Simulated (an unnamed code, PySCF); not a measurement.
Reaction (SMILES): C=[C-]C -> C([CH2-])=C

Wanted: isomerisation energy (electronic), in kcal/mol. Set-up: dispersion terms only where a functional's name holds one; non-relativistic; frozen cores in correlated levels; spin-orbit terms left out. Basis-set limits of correlation are two-point, X^-3; Hartree-Fock from the larger set. The bracket is a focal-point correction in the basis named. Ab initio and DFT rows: single points at B3LYP-D3(BJ) geometries (unnamed code). Anions need diffuse functions, which STO-3G, LANL2DZ, def2-SVP, cc-pVDZ and Pople sets without + lack.

```json
[
 {"species": "C=[C-]C", "coefficient": "-1", "E at BP86/def2-SVP (PySCF), Eh": "-117.13870", "E at PBE0/def2-TZVPD (unnamed code), Eh": "-117.13398"},
 {"species": "C=C[CH2-]", "coefficient": "+1", "E at BP86/def2-SVP (PySCF), Eh": "-117.16791", "E at PBE0/def2-TZVPD (unnamed code), Eh": "-117.16159"}
]
```

Coupled cluster (unnamed code) is a level with limits of its own, used here on species with T1 under 0.025 (0.045 for open shells) and stable references: RI-MP2/CBS(aug-cc-pVTZ,aug-cc-pVQZ)+[CCSD(T)-MP2]/aug-cc-pVTZ. Value to compare with, RI-MP2/CBS(aug-cc-pVTZ,aug-cc-pVQZ)+[CCSD(T)-MP2]/aug-cc-pVTZ (unnamed code): -15.1 kcal/mol. 1 Eh = 627.5095 kcal/mol.

Compute it at each level from the table, and compare with RI-MP2/CBS(aug-cc-pVTZ,aug-cc-pVQZ)+[CCSD(T)-MP2]/aug-cc-pVTZ (unnamed code).


- BP86/def2-SVP: the sum of coefficient times E is -0.02921 Eh, or -18.33 kcal/mol. Result: -18.3 kcal/mol. Its difference against RI-MP2/CBS(aug-cc-pVTZ,aug-cc-pVQZ)+[CCSD(T)-MP2]/aug-cc-pVTZ (unnamed code) is -3.2 kcal/mol.
- PBE0/def2-TZVPD: the sum of coefficient times E is -0.02761 Eh, or -17.33 kcal/mol. Result: -17.3 kcal/mol. Its difference against RI-MP2/CBS(aug-cc-pVTZ,aug-cc-pVQZ)+[CCSD(T)-MP2]/aug-cc-pVTZ (unnamed code) is -2.2 kcal/mol.
